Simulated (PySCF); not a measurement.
# ClFH3Si−, cut into parts across a bond: interaction energy, part 4 of 4

PySCF 2.14.0. Atoms count from 0, parts from 1. Earlier steps stand in the parts before.

### Step 10. Coupled-cluster interaction energy: CCSD(T) and MP2, 3.38 Å

What the job is given:

```
{"job": {"kind": "intercc", "basis": "aug-cc-pVDZ", "basis_mid": "aug-cc-pVTZ", "basis_large": "aug-cc-pVQZ"}, "charge": -1, "multiplicity": 1, "parts": [{"atoms": "0-4", "charge": 0, "multiplicity": 1}, {"atoms": "5-5", "charge": -1, "multiplicity": 1}]}
Si    -0.494726    -0.181708    -0.098106
Cl     1.763753     0.507810     0.596986
H     -0.795312    -0.159798     1.357493
H      0.194783    -1.365426    -0.674507
H     -0.496857     1.096851    -0.856140
F     -3.602618    -1.123616    -1.052828
```

Method: CCSD(T)/aug-cc-pVDZ and MP2/aug-cc-pVTZ, aug-cc-pVQZ counterpoise interaction energy, frozen core, gas phase.

Standard output:

```text
part 1, own basis, geometry of the cluster: E = -750.1878924286 (as before)

part 2, own basis, geometry of the cluster: E = -99.4507998838 (as before)

part 1, own basis, relaxed alone: E = -750.2588507444 (as before)

part 2, own basis, relaxed alone: E = -99.4507998838 (as before)

cluster
final grid: 6200 points
cycle   1  E = -849.6890958505  dE = -9.654e-03  |g| = 4.101e-02  |ddm| = 2.683e-01
cycle   2  E = -849.6901524432  dE = -1.057e-03  |g| = 1.676e-02  |ddm| = 1.375e-01
cycle   3  E = -849.6903636394  dE = -2.112e-04  |g| = 9.126e-03  |ddm| = 4.382e-02
cycle   4  E = -849.6904355967  dE = -7.196e-05  |g| = 3.214e-03  |ddm| = 3.330e-02
cycle   5  E = -849.6904431243  dE = -7.528e-06  |g| = 1.490e-03  |ddm| = 9.561e-03
cycle   6  E = -849.6904445229  dE = -1.399e-06  |g| = 2.962e-04  |ddm| = 5.179e-03
cycle   7  E = -849.6904445961  dE = -7.322e-08  |g| = 7.709e-05  |ddm| = 1.538e-03
cycle   8  E = -849.6904446012  dE = -5.014e-09  |g| = 1.926e-05  |ddm| = 3.159e-04
cycle   9  E = -849.6904446015  dE = -3.606e-10  |g| = 4.158e-06  |ddm| = 1.110e-04
converged SCF energy = -849.6904446015

part 1 in the basis of the cluster
final grid: 6200 points
cycle   1  E = -750.1879099604  dE = -1.795e-05  |g| = 5.975e-04  |ddm| = 1.050e-01
cycle   2  E = -750.1879101717  dE = -2.113e-07  |g| = 7.596e-05  |ddm| = 1.232e-02
cycle   3  E = -750.1879101761  dE = -4.374e-09  |g| = 5.977e-06  |ddm| = 1.917e-03
cycle   4  E = -750.1879101761  dE = -3.297e-11  |g| = 1.783e-06  |ddm| = 1.370e-04
converged SCF energy = -750.1879101761

part 2 in the basis of the cluster
final grid: 6200 points
cycle   1  E = -99.4508309861  dE = -2.794e-05  |g| = 9.331e-04  |ddm| = 2.588e-01
cycle   2  E = -99.4508315530  dE = -5.669e-07  |g| = 1.661e-04  |ddm| = 1.990e-02
cycle   3  E = -99.4508315836  dE = -3.055e-08  |g| = 6.743e-05  |ddm| = 2.634e-03
cycle   4  E = -99.4508315848  dE = -1.259e-09  |g| = 1.716e-05  |ddm| = 2.216e-04
cycle   5  E = -99.4508315851  dE = -2.474e-10  |g| = 1.870e-06  |ddm| = 1.692e-04
converged SCF energy = -99.4508315851

Interaction energy (kcal/mol)
  counterpoise      -31.498
  uncorrected       -31.774
  dispersion part     0.000
  deformation        41.096
  binding             9.598

Decomposition of the uncorrected value (kcal/mol)
  electrostatic     -26.767
  Pauli               1.198
  orbital            -6.904
  dispersion          0.000
  correlation         0.700

Charge of each part in the cluster: -0.030 -0.970
part 1, own basis, geometry of the cluster: E = -750.1954365477 (as before)

part 2, own basis, geometry of the cluster: E = -99.4574528722 (as before)

part 1, own basis, relaxed alone: E = -750.2676553958 (as before)

part 2, own basis, relaxed alone: E = -99.4574528722 (as before)

cluster
final grid: 6200 points
cycle   1  E = -849.7032659921  dE = -9.637e-03  |g| = 4.218e-02  |ddm| = 3.237e-01
cycle   2  E = -849.7043367049  dE = -1.071e-03  |g| = 1.705e-02  |ddm| = 1.377e-01
cycle   3  E = -849.7045505962  dE = -2.139e-04  |g| = 9.217e-03  |ddm| = 5.493e-02
cycle   4  E = -849.7046226371  dE = -7.204e-05  |g| = 3.272e-03  |ddm| = 3.338e-02
cycle   5  E = -849.7046307879  dE = -8.151e-06  |g| = 1.550e-03  |ddm| = 9.894e-03
cycle   6  E = -849.7046321782  dE = -1.390e-06  |g| = 3.332e-04  |ddm| = 4.484e-03
cycle   7  E = -849.7046322697  dE = -9.155e-08  |g| = 8.040e-05  |ddm| = 1.542e-03
cycle   8  E = -849.7046322754  dE = -5.674e-09  |g| = 1.928e-05  |ddm| = 4.470e-04
cycle   9  E = -849.7046322757  dE = -3.579e-10  |g| = 4.171e-06  |ddm| = 1.045e-04
converged SCF energy = -849.7046322757

part 1 in the basis of the cluster
final grid: 6200 points
cycle   1  E = -750.1954397215  dE = -3.362e-06  |g| = 2.545e-04  |ddm| = 1.245e-01
cycle   2  E = -750.1954397473  dE = -2.576e-08  |g| = 2.672e-05  |ddm| = 1.200e-02
cycle   3  E = -750.1954397477  dE = -3.936e-10  |g| = 2.166e-06  |ddm| = 1.605e-03
converged SCF energy = -750.1954397477

part 2 in the basis of the cluster
final grid: 6200 points
cycle   1  E = -99.4574692212  dE = -1.283e-05  |g| = 6.857e-04  |ddm| = 1.188e-01
cycle   2  E = -99.4574695068  dE = -2.855e-07  |g| = 1.151e-04  |ddm| = 1.949e-02
cycle   3  E = -99.4574695232  dE = -1.635e-08  |g| = 4.633e-05  |ddm| = 4.067e-03
cycle   4  E = -99.4574695238  dE = -6.835e-10  |g| = 1.272e-05  |ddm| = 3.014e-04
converged SCF energy = -99.4574695238

Interaction energy (kcal/mol)
  counterpoise      -31.604
  uncorrected       -31.752
  dispersion part     0.000
  deformation        42.135
  binding            10.531

Decomposition of the uncorrected value (kcal/mol)
  electrostatic     -26.753
  Pauli               1.191
  orbital            -6.904
  dispersion          0.000
  correlation         0.715

Charge of each part in the cluster: -0.030 -0.970
part 1 in the basis of the cluster: E(HF) = -750.161243341  E2 = -0.262671343  E(CCSD corr) = -0.299365657  (T) = -0.008715224
part 2 in the basis of the cluster: E(HF) = -99.428329614  E2 = -0.238064859  E(CCSD corr) = -0.234828610  (T) = -0.006107869
cluster: E(HF) = -849.640867363  E2 = -0.499139416  E(CCSD corr) = -0.531739801  (T) = -0.014723551

Counterpoise interaction energy (kcal/mol)
  hf_small                 -32.188
  mp2_small                -31.186
  ccsd_small               -30.648
  ccsdt_small              -30.585
  hf_large                 -32.457
  mp2_large                -31.604
  hf_middle                -32.444
  mp2_middle               -31.498
  scs_mp2_large            -31.480
  mp2_limit                -31.671
  ccsdt_less_mp2             0.601
  ccsdt_limit_estimate     -31.070
  bsse_mp2_large             0.148
```

Run time: 1.9 min. Hardware: 1 thread of Arm Neoverse V1, shared host; peak memory 1.4 GiB.

Contacts at this geometry (a selection, picked against the atoms' radii; other short pairs can be missing):

```tsv
atoms	distance (Å)	kind (by distance and angle)	angle (°)
Si0···F5	3.38	inside the van der Waals sum	–
```

Differences are taken before rounding.

```tsv
method	interaction energy (kcal/mol)	from CCSD(T), limit estimate (kcal/mol)
HF/aug-cc-pVDZ	-32.19	-1.12
MP2/aug-cc-pVDZ	-31.19	-0.12
CCSD/aug-cc-pVDZ	-30.65	+0.42
CCSD(T)/aug-cc-pVDZ	-30.59	+0.49
HF/aug-cc-pVQZ	-32.46	-1.39
MP2/aug-cc-pVQZ	-31.60	-0.53
SCS-MP2/aug-cc-pVQZ	-31.48	-0.41
MP2, extrapolated	-31.67	-0.60
CCSD(T), limit estimate	-31.07	0
```

These energies keep the parts at their geometry in the cluster; deforming them to it costs 42.13 kcal/mol (MP2).

A test (T1, the size of the triples or of CCSD(T) less MP2, charge moved between the parts) flags this point.

### Step 11. The curve

Counterpoise interaction energies (kcal/mol):

```tsv
Si0···F5 (Å)	HF	MP2 limit	CCSD(T) estimate	time
1.52	-106.7	-98.99	-98.05	1.8 min
1.61	-113.0	-106.7	-105.7	1.8 min
1.69	-113.8	-108.9	-107.8	2 min
1.78	-111.4	-107.6	-106.5	1.9 min
1.86	-106.9	-104.2	-103.1	1.8 min
2.12	-89.31	-88.70	-87.55	1.8 min
2.54	-62.26	-62.62	-61.66	1.9 min
3.38	-32.46	-31.67	-31.07	1.9 min
```

### Step 12. What came out

What follows sums up all 4 parts.

```
                            quantity                  value
                         point group                    C3v
rotational constants (main isotopes)  76.34, 2.15, 2.15 GHz
          CCSD(T) estimate at 1.52 Å        -98.05 kcal/mol
          CCSD(T) estimate at 1.61 Å        -105.7 kcal/mol
          CCSD(T) estimate at 1.69 Å        -107.8 kcal/mol
          CCSD(T) estimate at 1.78 Å        -106.5 kcal/mol
          CCSD(T) estimate at 1.86 Å        -103.1 kcal/mol
          CCSD(T) estimate at 2.12 Å        -87.55 kcal/mol
          CCSD(T) estimate at 2.54 Å        -61.66 kcal/mol
          CCSD(T) estimate at 3.38 Å        -31.07 kcal/mol
```

**Reading.** The start of the PBE0/def2-TZVPD relaxation was shaken at random by about 0.01 Å, so part of the energy gained, and of the first lengths quoted, undoes that. Over 6 steps the energy fell by 0.052 eV; of the close pairs, Si0–Cl1 changed most, 2.376 to 2.462 Å. No frequency check was run at this level, so the end point may be a saddle. At 1.69 Å Si0 and F5 of different parts are bonded (1.69 Å), so this energy is mostly that of cutting a chemical bond between strained fragments, not an intermolecular interaction. Along the rigid scan the CCSD(T) estimate is lowest at 1.69 Å (-107.8 kcal/mol), where MP2 at the limit misses it by -1.05 and Hartree-Fock by -6.02. A test (T1 over 0.02, large triples or CCSD(T) less MP2, charge moved between the parts) flags the points at 3.38 Å, so these are not to be taken as benchmarks. 
